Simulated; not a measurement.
Someone proposes this structure and relaxes it. [ammonia]+, multiplicity 2.

```xyz
4

N      0.0292    -0.0104     0.2831
H     -0.5854    -0.7271    -0.1133
H     -0.3706     0.8671    -0.0983
H      0.9268    -0.1296    -0.0715
```
Charge +1, spin multiplicity 2.

Task: What does the optimisation end at, by r2SCAN/def2-TZVP, unrestricted?

Result: After 5 energy evaluations the energy has fallen by 19.1 kcal/mol and the intended bonds are there. The end point (D3h): minimum.

Final geometry:
```xyz
4

N      0.0000     0.0000     0.0000
H     -0.6287    -0.8084    -0.0194
H     -0.3857     0.9489    -0.0019
H      1.0144    -0.1405     0.0214
```

No other multiplicity that converged ends lower. At the end point <S²> = 0.76. Bonds are judged by distance (1.2 times the sum of covalent radii, 1.32 for bridging hydrogen, 1.5 where pieces are held stiffly; atoms across a flat four-ring of two O, N, S or halogen bridges, and doubly bridged s-block atoms, are not joined).
